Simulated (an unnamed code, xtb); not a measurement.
**Ranking isomers of C3H7O2**

8 gas-phase structures of C3H7O2, found in a search over its isomers (lower ones may exist). Each was relaxed with GFN2-xTB; where two conformers were screened, the lower at r2SCAN-D4/def2-SVP is listed:

A. `CC(C)([O])O`, a doublet
B. `CC[C](O)O`, a doublet
C. `C[CH]C(O)O`, a doublet
D. `[CH2]O[C@H](C)O`, a doublet
E. `CC[C@H]([O])O`, a doublet
F. `C[CH]OCO`, a doublet
G. `CO[C](C)O`, a doublet
H. `C[C](O)CO`, a doublet

Which do you expect lowest at r2SCAN-D4/def2-SVP, and how would the others follow?

Calculated order at r2SCAN-D4/def2-SVP: B (0.0), H (3.1), C (3.7), A (5.1), E (7.0), G (9.4), D (9.7), F (10.6) kcal/mol. Less than 1 kcal/mol parts H and C; G and D; D and F, so the order within those pairs means little.

Energies above the lowest of each column, in kcal/mol; the last columns are at PBE0-D3(BJ)/def2-SVP geometries and were run for some of them only (a dash: not run or not comparable):

| structure | GFN2-xTB | HF/STO-3G | r2SCAN-D4/def2-SVP | PBE0-D3(BJ)/def2-SVP | CCSD(T)/def2-SVP + ΔMP2/def2-TZVPP |
| --- | --- | --- | --- | --- | --- |
| B | 0.0 | 5.2 | 0.0 | 0.0 | 0.0 |
| H | 6.8 | 13.6 | 3.1 | 4.0 | 4.2 |
| C | 9.1 | 16.8 | 3.7 | 5.7 | 4.2 |
| A | 4.8 | 0.0 | 5.1 | 6.2 | – |
| E | 6.0 | 5.9 | 7.0 | – | – |
| G | 4.4 | 5.4 | 9.4 | – | – |
| D | 9.0 | 11.5 | 9.7 | – | – |
| F | 8.4 | 11.3 | 10.6 | – | – |

CCSD(T)/def2-SVP + ΔMP2/def2-TZVPP puts B lowest of those it was run on; HF/STO-3G picks A. Flexible structures stand in one conformer each, not always the lowest. Frequencies (PBE0-D3(BJ)/def2-SVP) were run for B, C, H alone. Open shells are spin-unrestricted. ΔMP2 is the change of the MP2 energy from the smaller to the larger basis.

Over these structures GFN2-xTB departs from r2SCAN-D4/def2-SVP by 2.3 kcal/mol on average once a common shift is removed. The r2SCAN-D4/def2-SVP energy: about 3.6 s on a shared host (unnamed code, xtb 6.7.1).

Hardware used for the timed runs behind this: 2 threads of Arm Neoverse V1. The machines were shared, and the unnamed code was a development build.
